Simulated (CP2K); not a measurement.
# BHO2 (oxoborinic acid) at HF/STO-3G

What is the vertical ionisation energy of BHO2 (oxoborinic acid) at HF/STO-3G? 

Program for the calculation: CP2K 2026.2.

2 further runs of the same task are left out: 2 set aside as unsound or not needed.

## 1. The structure to begin with

BHO2 has 4 atoms, charge 0, and is taken as a singlet. As SMILES, `O=BO`. Geometry: relaxed at PBE0-D4/def2-TZVP.

Bond lengths: O1–B2 1.210 Å, B2–O3 1.322 Å, O3–H4 0.960 Å. Angles: O1–B2–O3 177.5°, B2–O3–H4 117.0°.

## 2. The energy at HF/STO-3G

job.inp reads:

```
&GLOBAL
 PROJECT job
 RUN_TYPE ENERGY
 PRINT_LEVEL MEDIUM
&END GLOBAL

&FORCE_EVAL
 METHOD Quickstep
 &DFT
  BASIS_SET_FILE_NAME ./sto_3g.basis
  POTENTIAL_FILE_NAME POTENTIAL
  &QS
   METHOD GAPW
   EPS_DEFAULT 1.0E-10
  &END QS
  &MGRID
   CUTOFF 280
   REL_CUTOFF 50
   NGRIDS 4
  &END MGRID
  &POISSON
   PERIODIC NONE
   POISSON_SOLVER MULTIPOLE
  &END POISSON
  &SCF
   SCF_GUESS ATOMIC
   EPS_SCF 1.0E-07
   MAX_SCF 100
   ADDED_MOS 10
   &DIAGONALIZATION
    ALGORITHM STANDARD
   &END DIAGONALIZATION
   &MIXING
    METHOD DIRECT_P_MIXING
    ALPHA 0.4
   &END MIXING
  &END SCF
  &XC
   &XC_FUNCTIONAL NONE
   &END XC_FUNCTIONAL
   &HF
    FRACTION 1
    &SCREENING
     EPS_SCHWARZ 1.0E-10
    &END SCREENING
    &MEMORY
     MAX_MEMORY 1050
    &END MEMORY
   &END HF
  &END XC
  &PRINT
   &MOMENTS
    PERIODIC F
    REFERENCE COM
    MAX_MOMENT 1
   &END MOMENTS
   &MO ON
    ENERGIES T
    OCCUPATION_NUMBERS T
    NDIGITS 6
    &EACH
     QS_SCF 0
    &END EACH
    ADD_LAST NUMERIC
   &END MO
   &LOWDIN ON
   &END LOWDIN
   &HIRSHFELD OFF
   &END HIRSHFELD
   &MO_MOLDEN ON
    NDIGITS 8
   &END MO_MOLDEN
  &END PRINT
 &END DFT
 &SUBSYS
  &CELL
   ABC 9.7 7.9 8.2
   PERIODIC NONE
  &END CELL
  &COORD
   O      3.491300     4.388500     4.707100
   B      4.622500     3.997000     4.527200
   O      5.863100     3.563000     4.387200
   H      6.208700     3.511500     3.492900
  &END COORD
  &KIND O
   BASIS_SET STO-3G
   POTENTIAL ALL
   LEBEDEV_GRID 194
   RADIAL_GRID 100
  &END KIND
  &KIND B
   BASIS_SET STO-3G
   POTENTIAL ALL
   LEBEDEV_GRID 194
   RADIAL_GRID 100
  &END KIND
  &KIND H
   BASIS_SET STO-3G
   POTENTIAL ALL
   LEBEDEV_GRID 194
   RADIAL_GRID 100
  &END KIND
 &END SUBSYS
&END FORCE_EVAL
```

Started as:

```console
$ OMP_NUM_THREADS=1 cp2k.psmp job.inp > job.out
```

Output:

```text
CP2K| version string:                                       CP2K version 2026.2
[...]
 GLOBAL| Method name                                                        CP2K
[...]
 GLOBAL| Run type                                                         ENERGY
[...]
 *** WARNING in qs_environment.F:2210 :: More added MOs requested than     ***
 *** available. The full set of unoccupied MOs will be used. Use           ***
 *** 'ADDED_MOS -1' to always use all available MOs and to get rid of this ***
[...]
 DFT| Spin restricted Kohn-Sham (RKS) calculation                            RKS
 DFT| Multiplicity                                                             1
[...]
 DFT| Charge                                                                   0
[...]
 QS| Method:                                                                GAPW
[...]
 QS| Density cutoff [a.u.]:                                                140.0
[...]
 QS| Relative density cutoff [a.u.]:                                        25.0
[...]
                             - Atoms:                                          4
[...]
                             - Spherical basis functions:                     16
[...]
 Number of electrons:                                                         22
[...]
     1 P_Mix/Diag. 0.40E+00    0.3     1.60653160      -172.5854955482 -1.73E+02
[...]
    21 DIIS/Diag.  0.11E-06    0.1     0.00000007      -172.7040471602 -1.42E-13
  *** SCF run converged in    21 steps ***
[...]
  Overlap energy of the core charge distribution:               0.00009115686520
  Self energy of the core charge distribution:               -163.48305222341338
  Core Hamiltonian energy:                                    -16.73078352018359
  Hartree energy:                                              47.00503832796200
  Exchange-correlation energy:                                  0.00000000000000
  Hartree-Fock Exchange energy:                               -21.00299476609061
[...]
                     Mulliken Population Analysis
 #  Atom  Element  Kind  Atomic population                           Net charge
       1     O        1          8.331349                             -0.331349
       2     B        2          4.539652                              0.460348
       3     O        1          8.374906                             -0.374906
       4     H        3          0.754093                              0.245907
 # Total charge                             22.000000                 -0.000000
[...]
  Dipole moment [Debye]
    X=  0.2019610E+01 Y= -0.5832649E+00 Z= -0.1764144E+01  Total=      2.7443079
 ENERGY| Total FORCE_EVAL ( QS ) energy [hartree]           -172.704047160181148
[...]
```

It took 3.9 s on 1 thread of Arm Neoverse V1, shared host; peak memory 0.38 GiB.

## 3. The doublet cation at the same level

mol.inp reads:

```
&GLOBAL
    PROJECT_NAME mol
    RUN_TYPE ENERGY
    PRINT_LEVEL MEDIUM
&END

&FORCE_EVAL
    METHOD QS
    &DFT
        BASIS_SET_FILE_NAME ./sto_3g.basis
        POTENTIAL_FILE_NAME POTENTIAL
        CHARGE 1
        MULTIPLICITY 2
        SPIN_POLARIZED T
        &QS
            METHOD GAPW
            EPS_DEFAULT 1.0E-10
        &END
        &MGRID
            CUTOFF 280
            REL_CUTOFF 50
            NGRIDS 4
        &END
        &POISSON
            PERIODIC NONE
            POISSON_SOLVER MULTIPOLE
        &END
        &SCF
            SCF_GUESS ATOMIC
            EPS_SCF 1.0E-06
            MAX_SCF 30
            &OT ON
                MINIMIZER DIIS
                PRECONDITIONER FULL_ALL
            &END
            &OUTER_SCF
                EPS_SCF 1.0E-06
                MAX_SCF 5
            &END
        &END
        &XC
            &XC_FUNCTIONAL NONE
            &END
            &HF
                FRACTION 1
                &SCREENING
                    EPS_SCHWARZ 1.0E-10
                    SCREEN_ON_INITIAL_P F
                &END
                &INTERACTION_POTENTIAL
                    POTENTIAL_TYPE COULOMB
                &END
                &MEMORY
                    MAX_MEMORY 1050
                &END
            &END
        &END
        &PRINT
            &MOMENTS
                PERIODIC F
                REFERENCE COM
                MAX_MOMENT 1
            &END
            &MO_CUBES
                NLUMO 5
                NHOMO -1
                WRITE_CUBE F
            &END
            &LOWDIN ON
            &END
            &HIRSHFELD OFF
            &END
        &END
    &END
    &SUBSYS
        &CELL
            ABC [angstrom] 9.7 7.9 8.2
            PERIODIC NONE
        &END
        &COORD
            O      3.491300     4.388500     4.707100
            B      4.622500     3.997000     4.527200
            O      5.863100     3.563000     4.387200
            H      6.208700     3.511500     3.492900
        &END
        &KIND O
            BASIS_SET STO-3G
            POTENTIAL ALL
            LEBEDEV_GRID 194
            RADIAL_GRID 100
        &END
        &KIND B
            BASIS_SET STO-3G
            POTENTIAL ALL
            LEBEDEV_GRID 194
            RADIAL_GRID 100
        &END
        &KIND H
            BASIS_SET STO-3G
            POTENTIAL ALL
            LEBEDEV_GRID 194
            RADIAL_GRID 100
        &END
    &END
&END
```

Started as:

```console
$ OMP_NUM_THREADS=1 cp2k.psmp mol.inp > mol.out
```

Output:

```text
CP2K| version string:                                       CP2K version 2026.2
[...]
 GLOBAL| Method name                                                        CP2K
[...]
 GLOBAL| Run type                                                         ENERGY
[...]
 DFT| Spin unrestricted (spin-polarized) Kohn-Sham calculation               UKS
 DFT| Multiplicity                                                             2
[...]
 DFT| Charge                                                                   1
[...]
 QS| Method:                                                                GAPW
[...]
 QS| Density cutoff [a.u.]:                                                140.0
[...]
 QS| Relative density cutoff [a.u.]:                                        25.0
[...]
                             - Atoms:                                          4
[...]
                             - Spherical basis functions:                     16
[...]
 Number of electrons:                                                         11
[...]
     1 OT DIIS     0.15E+00    0.4     0.40978454      -159.3584623194 -1.59E+02
[...]
    14 OT DIIS     0.15E+00    0.2     0.00000073      -172.4135228364 -1.54E-09
  *** SCF run converged in    14 steps ***
[...]
  Overlap energy of the core charge distribution:               0.00009115686520
  Self energy of the core charge distribution:               -163.48305222341338
  Core Hamiltonian energy:                                    -18.17590800787769
  Hartree energy:                                              48.62480389460951
  Exchange-correlation energy:                                  0.00000000000000
  Hartree-Fock Exchange energy:                               -20.47854620996079
[...]
                     Mulliken Population Analysis
 #  Atom  Element  Kind  Atomic population (alpha,beta) Net charge  Spin moment
       1     O        1         4.495150     3.506703    -0.001853     0.988447
       2     B        2         1.909587     2.300403     0.790010    -0.390815
       3     O        1         4.304544     3.876709    -0.181253     0.427836
       4     H        3         0.290718     0.316186     0.393096    -0.025468
 # Total charge and spin       11.000000    10.000000     1.000000     1.000000
[...]
  Dipole moment [Debye]
    X=  0.1637344E+01 Y= -0.4179606E+00 Z= -0.2117625E+01  Total=      2.7092293
[...]
 HOMO - LUMO gap [eV] :   14.037344
 ENERGY| Total FORCE_EVAL ( QS ) energy [hartree]           -172.413522836431838
[...]
```

It took 19 s on 1 thread of Arm Neoverse V1, shared host; peak memory 0.4 GiB.

## 4. Summary of results

At HF/STO-3G:

| quantity | value |
| --- | --- |
| singlet BHO2: total energy | -172.70405 Eh |
| singlet BHO2: dipole moment | 2.74 D |
| singlet BHO2: HOMO energy | -9.75 eV |
| singlet BHO2: LUMO energy | 10.44 eV |
| singlet BHO2: HOMO–LUMO gap | 20.20 eV |
| doublet cation: total energy | -172.41352 Eh |
| doublet cation: HOMO energy (highest over α and β) | -20.76 eV |
| doublet cation: LUMO energy (lowest over α and β) | -6.73 eV |
| doublet cation: ⟨S²⟩ | 0.838 |
| vertical ionisation energy (to the doublet cation) | 7.906 eV |

In words: Removing an electron at fixed nuclei costs 7.91 eV (182 kcal/mol). The negative HOMO energy of the first species, 9.75 eV, lies 1.85 eV above that difference. In a minimal basis such a difference can be off by several eV, whatever the method.
